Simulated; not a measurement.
The input, for the program:

```yaml
crystal:
  periodic: [false, false, false]
  atoms:
    - {symbol: Ge, position_ang: [0.000000, 0.000000, 0.000000]}
    - {symbol: As, position_ang: [0.000000, 0.000000, 2.531100]}
basis:
  gaussian: {orbitals: cc-pVDZ}
magnetization: {spin_polarized: false, initial_magnetization: 3}
hamiltonian: {xc: hf, pseudopotentials: {relativity: none}}
output: {orbitals: {seedname: orbitals}}
```

```sh
$ dft run in.yaml --threads 1 --pin off --events-out ev --progress --plain --max-ram 2393MiB
```

Output:

```
658 factors; integrals over basis functions are off by at most 1.0e-3 eV
mean field evaluation 1: about -117266.0218 eV, gradient 5.5e0 eV
mean field evaluation 2: about -117266.0229 eV, gradient 5.5e0 eV
mean field evaluation 4: about -117266.3967 eV, gradient 8.0e-1 eV
mean field evaluation 8: about -117266.4092 eV, gradient 4.1e-4 eV
mean field evaluation 16: about -117266.1473 eV, gradient 1.2e0 eV
mean field evaluation 32: about -117266.1845 eV, gradient 1.3e0 eV
mean field evaluation 64: about -117266.3515 eV, gradient 2.3e0 eV
mean field -117266.40921953 eV, -4309.4610527906 hartree, gradient 1.8e-5 eV, S^2 3.750000; 3 other end points of the search recorded, 0 dependent functions left out
reference -117266.40921953 eV, -4309.4610527906 hartree; 34, 31 occupied and 20, 23 virtual orbitals, 658 factors
Total energy: -117266.40921953 eV, -4309.4610527906 hartree
```

Ran on 1 thread of Arm Neoverse V2, shared host: 2.4 s wall, 0.18 GiB peak host memory.
